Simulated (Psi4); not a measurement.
# BH5S (B(H2S)H3) at CCSD(T)/def2-SVP (sweep point 6)

We compute a single-point energy of BH5S (B(H2S)H3). 

The results are computed with Psi4 1.11.

22 further runs of the same task are left out: 22 set aside as unsound or not needed.

### Step 1. The molecule

BH5S: 7 atoms, total charge 0, spin state singlet. As SMILES, `[H]B([H])([H])<-S`. The coordinates come from a GFN2-xTB relaxation.

Bond lengths: B1–S2 2.040 Å, S2–H3 1.336 Å, S2–H4 1.337 Å, B1–H5 1.181 Å, B1–H6 1.184 Å, B1–H7 1.181 Å. Angles: B1–S2–H3 98.0°, B1–S2–H4 98.0°, S2–B1–H5 102.5°, S2–B1–H6 103.4°, S2–B1–H7 102.5°, H3–S2–H4 92.0°, H5–B1–H6 115.4°, H5–B1–H7 114.9°, H6–B1–H7 115.4°.

### Step 2. A single-point energy at CCSD(T)/def2-SVP (sweep point 6)

Contents of bh5s.dat:

```
memory 1.6 GB

molecule {
  B      0.24118575    -0.41052410    -1.54407632
  S      0.25331779    -0.43711255     2.31005791
  H      0.95667385     1.96060975     2.67400026
  H     -2.18155653     0.12791556     2.67367901
  H      2.41920849    -0.41003277    -2.03262721
  H     -0.85604593     1.47317379    -2.04423013
  H     -0.83280230    -2.30404858    -2.03680351
  units au
  symmetry c1
}

set basis def2-SVP
set reference rhf
set puream true
set scf_type pk
set num_frozen_docc 6
set d_convergence 1e-08
set e_convergence 1e-08

energy('ccsd(t)')
```

Run with:

```bash
$ psi4 -i bh5s.dat -o bh5s.out -n 1
```

bh5s.out:

```text
[...]
  Running in c1 symmetry.
[...]
  Nuclear repulsion =   54.189536810865818
[...]
  Multiplicity = 1
[...]
  Nalpha       = 13
  Nbeta        = 13
[...]
    Number of basis functions: 57
[...]
   @RHF iter   1:  -424.86238326006003   -3.51733e-01   4.99160e-03 DIIS/ADIIS
[...]
   @RHF iter  10:  -424.93983328983376   -7.21911e-12   9.60819e-09 DIIS
[...]
    Orbital Energies [Eh]
    ---------------------
    Doubly Occupied:
       1A    -91.997211     2A     -9.032135     3A     -7.549728
       4A     -6.719642     5A     -6.718784     6A     -6.717032
       7A     -1.052430     8A     -0.692481     9A     -0.644747
      10A     -0.559547    11A     -0.454819    12A     -0.443705
      13A     -0.430583
[...]
  @RHF Final Energy:  -424.93983328983376
   => Energetics <=
    Nuclear Repulsion Energy =             54.1895368108658175
    One-Electron Energy =                -692.2330499887311817
    Two-Electron Energy =                 213.1036798880316496
    Total Energy =                       -424.9398332898337571
[...]
 Multipole Moments:
 ------------------------------------------------------------------------------------
     Multipole            Electronic (a.u.)      Nuclear  (a.u.)        Total (a.u.)
 ------------------------------------------------------------------------------------
 L = 1.  Multiply by 2.5417464519 to convert [e a0] to [Debye]
 Dipole X            :          0.5146141           -0.7884651           -0.2738510
 Dipole Y            :         -0.8862800            1.3525114            0.4662315
 Dipole Z            :          3.4217627           -1.8924657            1.5292970
 Magnitude           :                                                    1.6220713
[...]
      * MP2 total energy                      = -425.195518854623458
[...]
      * CCSD total energy                     = -425.237532609093762
[...]
      * CCSD(T) total energy                  = -425.244646410265148
[...]
```

It took 5.1 s on 1 thread of Intel Xeon at 2.60GHz (Ice Lake), shared host; peak memory 0.26 GiB.

### Step 3. Outcome

At CCSD(T)/def2-SVP (sweep point 6), 6 core orbitals frozen:

```
                                   quantity          value
                               total energy  -425.24465 Eh
        HOMO energy (Hartree–Fock orbitals)      -11.72 eV
        LUMO energy (Hartree–Fock orbitals)        3.62 eV
      HOMO–LUMO gap (Hartree–Fock orbitals)       15.33 eV
correlation energy (6 core orbitals frozen)     -304.8 mEh
                             (T) correction      -7.11 mEh
                              T1 diagnostic          0.008
```

In words: The triples make up 2.3 % of the correlation energy.
